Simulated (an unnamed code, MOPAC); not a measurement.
Molecule: C4H9, net charge 0, doublet state. SMILES: [CH](C)CC
Geometry: optimised at B3LYP-D3(BJ)/def2-TZVP (unnamed code).

Unscaled harmonic wavenumbers (cm⁻¹) in rising order, each level at its own minimum reached from this structure; the order of modes can differ between levels, and a negative number is imaginary. B3LYP-D3(BJ)/def2-TZVP (unnamed code): 60, 106, 234, 259, 369, 434, 771, 851, 978, 992, 1031, 1072, 1133, 1185, 1271, 1318, 1404, 1412, 1418, 1467, 1473, 1484, 1498, 1504, 2915, 2941, 2982, 3015, 3031, 3089, 3089, 3096, 3160.

PM3 (MOPAC): 37, 121, 170, 295, 472, 542, 773, 895, 907, 978, 990, 1112, 1119, 1167, 1186, 1231, 1356, 1370, 1390, 1393, 1406, 1409, 1419, 1527, 2920, 3005, 3053, 3069, 3080, 3085, 3088, 3159, 3182. Zero-point energy 72.8 against 73.0 kcal/mol; where all levels lie over 400 cm⁻¹, the wavenumbers are on average 0.996 times those of B3LYP-D3(BJ)/def2-TZVP.

PM7 (MOPAC): 39, 77, 158, 286, 455, 621, 823, 944, 985, 1040, 1074, 1134, 1194, 1221, 1267, 1275, 1284, 1296, 1300, 1302, 1328, 1381, 1390, 1424, 2646, 2662, 2674, 2680, 2683, 2728, 2768, 2781, 2783. Zero-point energy 68.2 against 73.0 kcal/mol; where all levels lie over 400 cm⁻¹, the wavenumbers are on average 0.971 times those of B3LYP-D3(BJ)/def2-TZVP.

HF/6-31G* (unnamed code): 74, 142, 259, 276, 445, 475, 837, 903, 1060, 1072, 1101, 1180, 1200, 1282, 1398, 1440, 1543, 1564, 1569, 1627, 1628, 1636, 1643, 1649, 3130, 3150, 3193, 3200, 3219, 3260, 3260, 3266, 3316. Zero-point energy 78.6 against 73.0 kcal/mol; where all levels lie over 400 cm⁻¹, the wavenumbers are on average 1.082 times those of B3LYP-D3(BJ)/def2-TZVP.

B3LYP/6-31G* (unnamed code): 63, 115, 239, 264, 413, 429, 776, 854, 986, 996, 1033, 1086, 1143, 1193, 1285, 1331, 1427, 1437, 1441, 1501, 1505, 1518, 1528, 1535, 2926, 2956, 3012, 3044, 3046, 3101, 3110, 3117, 3163. Zero-point energy 73.7 against 73.0 kcal/mol; where all levels lie over 400 cm⁻¹, the wavenumbers are on average 1.010 times those of B3LYP-D3(BJ)/def2-TZVP.
